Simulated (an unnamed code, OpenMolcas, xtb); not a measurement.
**Loss of CH4: C4H8 → C3H4 + CH4**

Species: C4H8 `C=CCC`, singlet; C3H4 (propyne) `C#CC`, singlet; CH4 (methane) `C`, singlet. 

Shapes, held fixed at every level: PBE0-D4/def2-TZVP. Flexible molecules stand in one conformer, not always the lowest. Programs: unnamed code, OpenMolcas 26.06, xtb 6.7.1. The zero-point and thermal change to 298 K, harmonic and unscaled (PBE0-D4/def2-TZVP), is -14.6 kJ/mol.

(1) Estimate the reaction enthalpy at 298 K.

Results:

(1) From tabulated heats of formation (Active Thermochemical Tables), ΔH(298 K) = +111.3 kJ/mol. Nearest: CCSD/def2-TZVPP (+0.3); farthest: CCSD/def2-SVP (+9.3). 9 of 9 levels lie within 10 kJ/mol. The CBS estimate extrapolates MP2 from def2-TZVPP and def2-QZVPP and adds CCSD(T) − MP2 in the triple-zeta set, cores frozen.

```json
{"level": "GFN1-xTB", "kind": "semi-empirical", "ΔH (kJ/mol)": "+102.5", "computed − measured": "-8.8"}
{"level": "r2SCAN-D4/def2-TZVPP", "kind": "meta-GGA", "ΔH (kJ/mol)": "+119.9", "computed − measured": "+8.5"}
{"level": "B3LYP/6-31G* (Cartesian functions)", "kind": "global hybrid", "ΔH (kJ/mol)": "+114.9", "computed − measured": "+3.6"}
{"level": "B3LYP-D4/def2-TZVPP", "kind": "global hybrid", "ΔH (kJ/mol)": "+109.8", "computed − measured": "-1.5"}
{"level": "MP2/def2-TZVPP", "kind": "perturbation theory", "ΔH (kJ/mol)": "+107.0", "computed − measured": "-4.4"}
{"level": "CCSD/def2-SVP", "kind": "coupled cluster or CI", "ΔH (kJ/mol)": "+120.7", "computed − measured": "+9.3"}
{"level": "CCSD(T)/def2-TZVPP", "kind": "coupled cluster or CI", "ΔH (kJ/mol)": "+112.2", "computed − measured": "+0.9"}
{"level": "CCSD/def2-TZVPP", "kind": "coupled cluster or CI", "ΔH (kJ/mol)": "+111.6", "computed − measured": "+0.3"}
{"level": "CCSD(T)/CBS estimate", "kind": "coupled cluster or CI", "ΔH (kJ/mol)": "+112.5", "computed − measured": "+1.1"}
```

Cost: PBE0-D4/def2-TZVP vibrational analysis in the unnamed code (3 runs, 5 to 12 atoms), 1.7 s to 1.8 min each on 2 to 4 threads. Each time covers all that its run computed. Some hosts were shared, and the unnamed code was a development build.
